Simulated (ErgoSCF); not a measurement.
# AlH2OF (SMILES [OH][AlH][F]): levels of theory compared

Wanted: a comparison of 4 runs (HF/STO-3G, HF/def2-SVP, B3LYP/6-31G*, PBE0/def2-SVP) of AlH2OF. 

The calculation is run with ErgoSCF 3.8.

### Step 1. The structure to begin with

AlH2OF has 5 atoms, charge 0, and is taken as a singlet. SMILES: `[OH][AlH][F]`. The shape comes from GFN2-xTB, which is rough for such elements, and wasn't checked as a minimum. This is one conformer, not always the lowest.

Bond lengths: O1–Al2 1.635 Å, Al2–F3 1.650 Å, O1–H4 0.946 Å, Al2–H5 1.492 Å. Angles: O1–Al2–F3 123.4°, O1–Al2–H5 119.8°, F3–Al2–H5 116.9°, Al2–O1–H4 177.6°.

### Step 2. The energy at HF/STO-3G (run 1)

The input, input.ego:

```
set_nthreads(1)
basis = "STO-3G"
scf.max_number_of_iterations = 120
scf.output_mulliken_pop = 1
scf.use_diagonalization = 1
charge = 0
tmpdir = "."
molecule_inline Angstrom
O  -1.021720 0.325810 -0.327270
Al 0.472970 -0.139110 0.144100
F  0.778780 -1.566900 0.912060
H  -1.871140 0.628670 -0.614330
H  1.641100 0.751530 -0.114560
EOF
run "HF"
```

The basis set STO-3G is read from a file made from the Basis Set Exchange's data (not shown).

Command:

```bash
$ ergo input.ego
```

The program printed:

```text
[...]
INSC SCF_general constructor, number of basis functions: 21
[...]
INSC Energy   1 =       -367.27904072195
[...]
INDE E_LUMO =          0.38016415788
[...]
INSC Energy  12 =       -412.09217562891  ( diff      0.000000000000568 )
[...]
RESC CONVERGED after  12 iterations.
RESC FINAL ENERGY:       -412.09217562891
[...]
INSC SCF: dipole_moment_x [atomic units] =      -0.33022407
INSC SCF: dipole_moment_y [atomic units] =       0.31510492
INSC SCF: dipole_moment_z [atomic units] =      -0.21495245
[...]
```

It took 1.1 s on 1 thread of Arm Neoverse V2, shared host; peak memory 0.26 GiB.

### Step 3. The energy at HF/def2-SVP (run 2)

The input, ergo.in:

```
# HF on AlFH2O
set_nthreads(1)
molecule_inline
O   -1.93077098   0.61569167  -0.61845067
Al   0.89378377  -0.26287980   0.27230953
F    1.47168091  -2.96101186   1.72354361
H   -3.53594214   1.18801412  -1.16091545
H    3.10122954   1.42018587  -0.21648702
EOF
charge = 0
basis = "def2-SVP"
scf.max_number_of_iterations = 120
scf.output_mulliken_pop = 1
tmpdir = "."
scf.use_diagonalization = 1
run "HF"
```

The basis set def2-SVP is read from a file made from the Basis Set Exchange's data (not shown).

Command:

```bash
$ ergo ergo.in
```

The program printed:

```text
[...]
INSC SCF_general constructor, number of basis functions: 56
[...]
INSC Energy   1 =       -188.39607382477
[...]
INDE E_LUMO =          0.10062676227
[...]
INSC Energy  18 =       -417.28873327412  ( diff      0.000000000000227 )
[...]
RESC CONVERGED after  18 iterations.
RESC FINAL ENERGY:       -417.28873327412
[...]
INSC SCF: dipole_moment_x [atomic units] =      -0.61667132
INSC SCF: dipole_moment_y [atomic units] =       0.61738725
INSC SCF: dipole_moment_z [atomic units] =      -0.41289817
[...]
```

Run time: 8.1 s. Hardware: 1 thread of Arm Neoverse V2, shared host; peak memory 0.26 GiB.

Run 3 isn't shown in full; the table further down has it.

### Step 4. A single-point energy at PBE0/def2-SVP (run 4)

The input, input.ego:

```
# AlFH2O
set_nthreads(1)
molecule_inline
O     -1.93077098     0.61569167    -0.61845067
Al     0.89378377    -0.26287980     0.27230953
F      1.47168091    -2.96101186     1.72354361
H     -3.53594214     1.18801412    -1.16091545
H      3.10122954     1.42018587    -0.21648702
EOF
basis = "def2-SVP"
spin_polarization = 0
XC.angint = 41
tmpdir = "."
scf.max_number_of_iterations = 120
scf.output_mulliken_pop = 1
XC.radint = 1e-11
scf.use_diagonalization = 1
XC.sparse_mode = 0
run "PBE0"
```

The basis set def2-SVP is read from a file made from the Basis Set Exchange's data (not shown).

Command:

```bash
$ ergo input.ego
```

The program printed:

```text
[...]
INDF Weighted mixed functional:
[...]
INSC Energy   1 =       -195.70862097752
[...]
INDE E_LUMO =          0.00195893321
[...]
INSC Energy  16 =       -418.30303129681  ( diff     -0.000000000003411 )
[...]
RESC CONVERGED after  16 iterations.
RESC FINAL ENERGY:       -418.30303129681
[...]
INSC SCF: dipole_moment_x [atomic units] =      -0.62312537
INSC SCF: dipole_moment_y [atomic units] =       0.57024673
INSC SCF: dipole_moment_z [atomic units] =      -0.38945550
[...]
```

Wall time 9.9 s (1 thread of Arm Neoverse V2, shared host); peak memory 0.26 GiB.

### Step 5. Overview of the runs

```tsv
run	level	integration grid	radint	energy (Eh)	dipole moment (D)	wall time
1	HF/STO-3G	–	–	-412.092176	1.28	1.1 s
2	HF/def2-SVP	–	–	-417.288733	2.45	8.1 s
3	B3LYP/6-31G* (spherical functions)	Turbo	1e-11	-418.800760	2.29	16 s
4	PBE0/def2-SVP	Turbo	1e-11	-418.303031	2.36	9.9 s
```

### Step 6. Summary of results

```
            quantity          value
 run 4: total energy  -418.30303 Eh
run 4: dipole moment         2.36 D
```

In words: The dipole moment (its size) runs from 1.28 D (HF/STO-3G) to 2.45 D (HF/def2-SVP). Totals of different functionals can't be ranked against each other. In run 1 the basis is minimal, so the values are rough. All runs together took 35 s, the longest 16 s.
